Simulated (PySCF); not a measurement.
**How the method moves the HOMO and LUMO of spirohexane**

Compound: spirohexane, C₆H₁₀.
Structure used (PBE0-D3(BJ)/def2-SVP), in Å, numbered top down from 1:
```xyz
16
C6H10 angstrom
C      1.7743   -0.2878   -0.0219
C      0.6808   -0.4127    1.0622
C     -0.3183    0.1110    0.0345
C      0.8220    0.5980   -0.8555
C     -1.5269   -0.6286   -0.4430
C     -1.6706    0.7016    0.2462
H      1.9707   -1.2511   -0.5153
H      2.7371    0.1502    0.2797
H      0.8314    0.2948    1.8935
H      0.4932   -1.4138    1.4808
H      1.0236    1.6730   -0.7205
H      0.7446    0.3864   -1.9333
H     -1.7101   -0.6730   -1.5211
H     -1.8280   -1.5275    0.1037
H     -1.9516    1.5685   -0.3596
H     -2.0710    0.7150    1.2644
```

Basis pcSseg-1 throughout (PySCF), one geometry. Isolated species at its PBE0-D3(BJ)/def2-SVP geometry, gas phase.

How do the orbital energies, the gap and the dipole change with the method?

| method | kind | HOMO (eV) | LUMO (eV) | gap (eV) | μ (D) | SCF cycles |
| --- | --- | --- | --- | --- | --- | --- |
| BLYP | GGA | -6.20 | 0.81 | 7.01 | 0.15 | 13 |
| OPBE | GGA | -6.28 | 1.04 | 7.32 | 0.15 | 13 |
| B97-D | GGA | -6.29 | 0.96 | 7.25 | 0.15 | 12 |
| PBE | GGA | -6.31 | 0.81 | 7.12 | 0.15 | 12 |
| KT2 | GGA | -6.36 | 0.76 | 7.12 | 0.15 | 13 |
| LDA | LDA | -6.40 | 0.63 | 7.03 | 0.16 | 12 |
| BP86 | GGA | -6.40 | 0.90 | 7.31 | 0.15 | 12 |
| KT3 | GGA | -6.41 | 0.69 | 7.10 | 0.14 | 12 |
| B97-2 | global hybrid | -7.33 | 1.68 | 9.01 | 0.15 | 12 |
| B3LYP | global hybrid | -7.38 | 1.32 | 8.70 | 0.15 | 12 |
| PBE0 | global hybrid | -7.58 | 1.65 | 9.23 | 0.16 | 12 |
| mPW1PW91 | global hybrid | -7.61 | 1.68 | 9.29 | 0.16 | 12 |
| BHandHLYP | global hybrid | -8.77 | 2.32 | 11.09 | 0.16 | 12 |
| CAM-B3LYP | range-separated hybrid | -8.96 | 2.48 | 11.44 | 0.16 | 12 |
| wB97X-D | range-separated hybrid | -9.45 | 3.47 | 12.92 | 0.16 | 12 |
| LC-wPBE | range-separated hybrid | -10.31 | 3.83 | 14.15 | 0.16 | 11 |
| HF | Hartree–Fock | -10.57 | 4.47 | 15.04 | 0.16 | 9 |

The HOMO spans 4.37 eV, from BLYP down to HF, and the gap runs from 7.01 eV (BLYP) to 15.04 eV (HF). Over the methods BLYP (0 %), OPBE (0 %), B97-D (0 %), PBE (0 %), KT2 (0 %), LDA (0 %), BP86 (0 %), KT3 (0 %), B97-2 (21 %), B3LYP (20 %), PBE0 (25 %), mPW1PW91 (25 %), BHandHLYP (50 %), HF (100 %), a straight line through the gap against the share of exact exchange rises by 0.79 eV for each 10 % (correlation coefficient 0.999). The dipole ranges from 0.14 D (KT3) to 0.16 D (LC-wPBE). This basis has no diffuse functions.

The vertical ΔSCF ionisation energy at B3LYP/def2-SVPD is 9.56 eV; −ε(HOMO) comes closest to it with wB97X-D (9.45 eV).

Cost: 18 timed runs behind this (inputs of 16 atoms) needed 6.8 s to 2 min of wall time each (median 20 s), on one thread of Arm Neoverse V1. For example: HF/pcSseg-1 NMR shielding, 6.8 s; mPW1PW91/pcSseg-1 NMR shielding, 13 s; LDA/pcSseg-1 NMR shielding, 17 s; B97-D/pcSseg-1 NMR shielding, 21 s; BLYP/pcSseg-1 NMR shielding, 23 s; TDDFT B3LYP/def2-SVPD, 2 min. Each time covers all that its run computed. The hosts were shared, so the times are rough.
